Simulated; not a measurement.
Candidate structures of InSb, relaxed level by level: InSb (Cmcm, No. 63, 12 atoms in the cell; start mp-20253; a measured phase of this formula has another space group); InSb (Fm-3m, No. 225, 2 atoms in the cell; start mp-10149; a measured phase of this formula has another space group); InSb (model structure, P6₃/mmc, No. 194, 4 atoms in the cell); InSb (model structure, started from the BN type, Pm-3n, No. 223, 12 atoms in the cell); InSb (model structure, started from the CdTe type, P3₁21, No. 152, 6 atoms in the cell); InSb (model structure, started from the PtS type, P4₂/mmc, No. 131, 4 atoms in the cell); zinc-blende InSb. Levels: PBEsol (PAW).

Which structure has the lowest energy at each level, and how far above it lie the others?

Lowest: PBEsol, zinc-blende InSb. Energies above the lowest of these candidates, meV/atom:

```tsv
structure	PBEsol
zinc-blende InSb	0
InSb (Cmcm, No. 63, 12 atoms in the cell; start mp-20253; a measured phase of this formula has another space group)	57
InSb (Fm-3m, No. 225, 2 atoms in the cell; start mp-10149; a measured phase of this formula has another space group)	82
InSb (model structure, started from the CdTe type, P3₁21, No. 152, 6 atoms in the cell)	87
InSb (model structure, P6₃/mmc, No. 194, 4 atoms in the cell)	109
InSb (model structure, started from the BN type, Pm-3n, No. 223, 12 atoms in the cell)	144
InSb (model structure, started from the PtS type, P4₂/mmc, No. 131, 4 atoms in the cell)	404
```

Zinc-blende InSb, the phase known at ambient pressure, was built from the prototype, and its volume was fitted at this level.

Static-lattice energies; unlike cells have unlike k meshes, which leaves some meV/atom of uncertainty, and other structures than these can lie lower.

Note: the relaxation could not lower the start's symmetry, so the cell can be a saddle point above a distorted one.

A model structure was made by putting elements into a prototype or built by hand; it is no filed structure, need not be a known phase, and can be a saddle point held by its symmetry.

A start named mp-… is a Materials Project structure, which need not be a measured phase.
